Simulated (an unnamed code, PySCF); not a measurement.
Pair of molecules: C2H2 (SMILES C#C) (first 4 atoms) with C2H2 (SMILES C#C); geometry from B3LYP-D3(BJ)/def2-TZVP, rigid monomers moved along the line of their centres of mass till C2···H7 is 3.13 Å.
(charge 0, multiplicity 1):
```xyz
8

C      0.7375    -0.1307    -0.6673
C     -0.4347     0.0978    -0.7500
H      1.7786    -0.3337    -0.5954
H     -1.4755     0.3007    -0.8253
C     -0.1381     0.0141     3.4219
C     -0.2231     0.0226     4.6163
H     -0.0628     0.0064     2.3593
H     -0.2984     0.0299     5.6762
```

Counterpoise-corrected where a basis set is named; no monomer relaxation.

Programs: unnamed code (Gaussian orbitals); PySCF for the dispersion terms.

Question: Predict the interaction energy from PBE/def2-TZVPPD.

Answer: -1.1 kcal/mol

Question: Give the interaction energy at the level HF/aug-cc-pVDZ.

Answer: -0.7 kcal/mol

Question: Estimate the interaction energy that PBE0-D3(BJ)/def2-TZVPPD returns for this input.

Answer: -1.5 kcal/mol

The unnamed code is a quantum-chemistry and plane-wave program.
